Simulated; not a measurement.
in.yaml

```yaml
crystal:
  periodic: [false, false, false]
  atoms:
    - {symbol: C, position_ang: [0.064582, -0.111728, 1.193379]}
    - {symbol: Ga, position_ang: [-0.100263, 0.022024, -0.637750]}
    - {symbol: P, position_ang: [-0.023670, -0.047096, -2.801367]}
    - {symbol: H, position_ang: [0.059351, 0.136800, 2.245738]}
basis:
  gaussian: {orbitals: def2-SVP}
magnetization: {spin_polarized: false, initial_magnetization: 3}
correlation: {active_space: {ras: {orbitals: [5, 3, 41], electrons: 13, max_holes: 2, max_particles: 2}, fixed_orbitals: true}}
accuracy: high
```

```sh
$ dft run in.yaml --threads 1 --pin off --events-out ev --progress --plain --max-ram 2393MiB
```

Log:

```
1238 factors; integrals over basis functions are off by at most 6.3e-9 eV
mean field evaluation 1: about -62635.5929 eV, gradient 1.9e1 eV
mean field evaluation 2: about -62635.6235 eV, gradient 1.9e1 eV
mean field evaluation 4: about -62637.2838 eV, gradient 4.6e0 eV
mean field evaluation 8: about -62638.1757 eV, gradient 9.4e-1 eV
mean field evaluation 16: about -62638.1975 eV, gradient 4.8e-3 eV
mean field evaluation 32: about -62638.1723 eV, gradient 1.4e0 eV
mean field evaluation 64: about -62638.1917 eV, gradient 6.7e-2 eV
mean field evaluation 96: about -62637.3388 eV, gradient 1.6e-2 eV
mean field evaluation 128: about -62637.2429 eV, gradient 4.6e0 eV
mean field evaluation 160: about -62638.1976 eV, gradient 5.5e-5 eV
mean field -62638.19756970 eV, -2301.9113029912 hartree, gradient 6.9e-8 eV, S^2 3.750000; 8 other end points of the search recorded, 0 dependent functions left out
reference -62638.19756970 eV, -2301.9113029912 hartree; 28, 25 occupied and 41, 44 virtual orbitals, 1238 factors
state -62644.82335920 eV, -2302.1547962644 hartree
Total energy: -62644.82335920 eV, -2302.1547962644 hartree
```

Natural occupations: 1.9741 1.9720 1.9669 1.9501 1.9451 0.9963 0.9926 0.9891 0.0377 0.0340 0.0190 0.0173 0.0131 0.0093 0.0085 0.0079 0.0076 0.0073 0.0060 0.0053 0.0053 0.0047 0.0046 0.0039.

Ran on 1 thread of Intel Xeon, shared host: 2 min wall, 0.25 GiB peak host memory.
